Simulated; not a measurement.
Input file:

```yaml
crystal:
  periodic: [false, false, false]
  atoms:
    - {symbol: N, position_ang: [0.000000, 0.000000, 0.000000]}
    - {symbol: S, position_ang: [0.000000, 0.000000, 5.166000]}
basis:
  gaussian: {orbitals: cc-pVDZ}
magnetization: {spin_polarized: true, initial_magnetization: 1}
correlation: {method: ccsdt_q, electrons: outside_noble_gas}
```

```sh
$ dft run in.yaml --threads 1 --pin off --events-out ev --progress --plain --max-ram 2393MiB
```

The program prints:

```
524 factors; integrals over basis functions are off by at most 3.1e-8 eV
mean field evaluation 1: about -12249.0145 eV, gradient 3.6e1 eV
mean field evaluation 2: about -12249.0156 eV, gradient 3.6e1 eV
mean field evaluation 4: about -12171.7141 eV, gradient 9.5e1 eV
mean field evaluation 8: about -12289.9736 eV, gradient 5.5e0 eV
mean field evaluation 16: about -12290.4373 eV, gradient 6.8e-6 eV
mean field evaluation 32: about -12294.3060 eV, gradient 6.8e-3 eV
mean field evaluation 64: about -12294.3061 eV, gradient 1.0e-7 eV
mean field evaluation 96: about -12294.3061 eV, gradient 4.5e-4 eV
mean field evaluation 128: about -12175.3549 eV, gradient 9.1e1 eV
mean field evaluation 160: about -12296.4968 eV, gradient 4.6e-3 eV
...
cycle   2  -5.19721787 eV  change   -2.5e-1 eV  update   1.7e-2
cycle   3  -5.21340048 eV  change   -1.6e-2 eV  update   3.4e-3
cycle   4  -5.21207319 eV  change    1.3e-3 eV  update   7.1e-4
cycle   5  -5.21222512 eV  change   -1.5e-4 eV  update   1.8e-4
cycle   6  -5.21235181 eV  change   -1.3e-4 eV  update   6.2e-5
cycle   7  -5.21236575 eV  change   -1.4e-5 eV  update   2.3e-5
cycle   8  -5.21234896 eV  change    1.7e-5 eV  update   8.1e-6
cycle   9  -5.21234930 eV  change   -3.4e-7 eV  update   2.9e-6
cycle  10  -5.21234996 eV  change   -6.6e-7 eV  update   1.8e-6
cycle  11  -5.21234994 eV  change    1.8e-8 eV  update   9.3e-7
perturbative correction -0.00364814 eV, -0.0001340668 hartree
Total energy: -12301.71280979 eV, -452.0796073593 hartree
```

Ran on 1 thread of Intel Xeon Platinum 8488C, shared host: 11 s wall, 0.19 GiB peak host memory.
